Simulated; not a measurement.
Input:

Input:
```yaml
crystal:
  periodic: [false, false, false]
  atoms:
    - {symbol: C, position_ang: [0.00000000, -0.00000000, 0.00000000]}
    - {symbol: C, position_ang: [-0.00417723, 0.75450823, 1.26976351]}
    - {symbol: C, position_ang: [-0.00404543, -0.77165127, 1.25941949]}
    - {symbol: C, position_ang: [0.76720458, 0.00862060, -1.26211027]}
    - {symbol: C, position_ang: [-0.75898192, 0.00852243, -1.26707274]}
    - {symbol: H, position_ang: [-0.91665785, 1.25361755, 1.57173539]}
    - {symbol: H, position_ang: [0.90625614, 1.25373480, 1.57766269]}
    - {symbol: H, position_ang: [-0.91643948, -1.27496555, 1.55459713]}
    - {symbol: H, position_ang: [0.90647452, -1.27484830, 1.56052443]}
    - {symbol: H, position_ang: [1.26948429, -0.90074418, -1.56819650]}
    - {symbol: H, position_ang: [1.26932686, 0.92213758, -1.55584135]}
    - {symbol: H, position_ang: [-1.25914353, -0.90090683, -1.57641846]}
    - {symbol: H, position_ang: [-1.25930095, 0.92197493, -1.56406331]}
basis:
  gaussian:
    orbitals: def2-TZVPD
hamiltonian:
  xc: {name: wB97X-V}
magnetization: {spin_polarized: true, initial_magnetization: 2}
```

Question: Which total energy does the run end on?

Answer: -195.00336 Eh (wB97X-V/def2-TZVPD). This is an unrestricted triplet of spiropentane (⟨S²⟩ = 2.008) at the fixed geometry given, an excited state; the molecule's ground state is a closed-shell singlet. The basis has 257 functions.
